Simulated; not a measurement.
Input file:

```yaml
crystal:
  periodic: [false, false, false]
  atoms:
    - {symbol: B, position_ang: [0.000000, 0.000000, 0.000000]}
    - {symbol: Ga, position_ang: [0.000000, 0.000000, 2.772800]}
basis:
  gaussian: {orbitals: cc-pVDZ}
magnetization: {spin_polarized: false, initial_magnetization: 2}
correlation: {method: CCSDT(Q), electrons: outside_noble_gas}
```

```sh
$ dft run in.yaml --threads 1 --pin off --events-out ev --progress --plain --max-ram 2393MiB
```

**Question.** What does the program do with this input?

**Answer.** Refused. The input was made wrong on purpose (a method name that the input doesn't accept), so the run isn't a sound calculation of what was asked.
```
Error: YAML parse error: error: line 9 column 23: unknown variant `CCSDT(Q)`, expected one of mp2, rpa, ccsd, ccsd_t, bccd, bccd_t, ccsdt, ccsdt_q, ccsdt_q_b, ccsdtq, fci, sc_nevpt2, fic_nevpt4_sd, fic_mrcisd_q, fic_mrcisd_q_relaxed
 --> <input>:9:23
  |
7 |   gaussian: {orbitals: cc-pVDZ}
8 | magnetization: {spin_polarized: false, initial_magnetization: 2}
9 | correlation: {method: CCSDT(Q), electrons: outside_noble_gas}
  |                       ^ unknown variant `CCSDT(Q)`, expected one of mp2, rpa, ccsd, ccsd_t, bccd, bccd_t, ccsdt, ccsdt_q, ccsdt_q_b, ccsdtq, fci, sc_nevpt2, fic_nevpt4_sd, fic_mrcisd_q, fic_mrcisd_q_relaxed
```

The CCSD(T)/cc-pVDZ run behind this (2 atoms in its input) lasted 0.03 s of wall time on one thread of AMD EPYC 7B13. The host was shared, so the time is rough. The program was a development build.
